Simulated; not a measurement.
A run for the program: R-CCSD(T)/aug-cc-pVQZ on H2O (SMILES O).

Input:
```yaml
crystal:
  periodic: [false, false, false]
  atoms:
    - {symbol: O, position_ang: [0.27470414, -0.11455422, 0.53960396]}
    - {symbol: H, position_ang: [-0.46269598, -0.44100008, 1.07826482]}
    - {symbol: H, position_ang: [-0.04261553, -0.11150345, -0.36776118]}
basis:
  gaussian:
    orbitals: aug-cc-pVQZ
magnetization: {spin_polarized: false}
correlation: {method: ccsd_t, electrons: outside_noble_gas}
scf: {lower_state_search: off}
```

The head of its log:

```
WARN dft: RAYON_NUM_THREADS=2 ignored (pool sized by the plan → 2); use --threads N
Functional definition: HF
these checks for a lower state are left out or cut short: stability, starts, cluster_reference, orbital_swaps, neighbouring_geometries, increment
integrals: 0.53 GiB planned
1027 factors; integrals over basis functions are off by at most 1.0e-3 eV
mean field: 0.32 GiB planned
mean field evaluation 1: about -2067.9550 eV, gradient 3.4e1 eV
mean field evaluation 2: about -2067.9549 eV, gradient 3.4e1 eV
mean field evaluation 4: about -2069.8334 eV, gradient 1.4e0 eV
mean field evaluation 8: about -2069.8413 eV, gradient 4.7e-5 eV
mean field -2069.84134330 eV, -76.0652663776 hartree, gradient 1.7e-6 eV, S^2 0.000000; 0 other end points of the search recorded, 0 dependent functions left out
1 core orbitals not correlated
reference -2069.84134330 eV, -76.0652663776 hartree; 4, 4 occupied and 167, 167 virtual orbitals, 1027 factors
```

Q: Give the final energy of this run.

A: -76.3634 hartree (reference determinant -76.0653, T1 diagnostic 0.009).
